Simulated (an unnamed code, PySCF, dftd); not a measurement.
Species: C₄H₆, charge 0, singlet. C4H6 (SMILES C1=CCC1).
B3LYP-D3(BJ)/def2-TZVP minimum from the unnamed code:
```xyz
10

C     -0.0017    -0.6657     0.8139
C     -0.0072     0.6693     0.8108
C      0.0071    -0.7863    -0.6967
C      0.0006     0.7832    -0.7003
H     -0.0030    -1.4081     1.6015
H     -0.0146     1.4154     1.5951
H     -0.8760    -1.2487    -1.1428
H      0.8987    -1.2414    -1.1331
H      0.8885     1.2436    -1.1388
H     -0.8862     1.2362    -1.1485
```
Charge 0, spin multiplicity 1.

Quantity: enthalpy of formation at 298 K (by atomisation, with ideal-gas terms from PySCF's Hessian at B3LYP-D3(BJ)/def2-TZVP and the atoms' measured values of the G2/97 table; no spin-orbit terms), in kcal/mol. UHF or UKS for unpaired electrons; spin-orbit terms are left out. Correlated methods leave the cores frozen. Rows without X2C or -DK are non-relativistic. CBS(X,Y): correlation extrapolated as X^-3, Hartree-Fock from the larger set (Q,5: extrapolated as (X+1)exp(-9√X)). A bracket is a step between two methods taken in the basis named. The functionals are non-relativistic, so their misses hold any scalar relativity. Double hybrids freeze cores in their MP2 part. 'core' is core correlation in cc-pwCVTZ, 'X2C' scalar relativity in cc-pVTZ-DK, both at CCSD(T). For partners of very few electrons the exact lower level stands in for a higher one.

Measured: 37.5 kcal/mol, 156.9 kJ/mol (Active Thermochemical Tables 1.112 (ions: stationary electron), as tabulated in the package chemicals); atomic spin-orbit terms, which the calculations lack, would raise the computed values.

| level | program | enthalpy of formation at 298 K (kcal/mol) | error against that value |
|---|---|---|---|
| wB97X-V/def2-TZVPD | unnamed code | 39.6 | 2.1 |
| wB97M-V/def2-TZVPD | unnamed code | 37.8 | 0.3 |
| B2GP-PLYP-D3(BJ)/def2-TZVPD | unnamed code + dftd3 | 51.0 | 13.5 |
| CCSD/cc-pVTZ | unnamed code | 78.4 | 40.9 |
| CCSDT(Q)/cc-pVDZ | unnamed code | 109.5 | 72.0 |
| CCSD(T)/CBS(cc-pVQZ,cc-pV5Z) + [CCSDT(Q) - CCSD(T)]/cc-pVDZ + core + X2C | unnamed code | 38.0 | 0.5 |
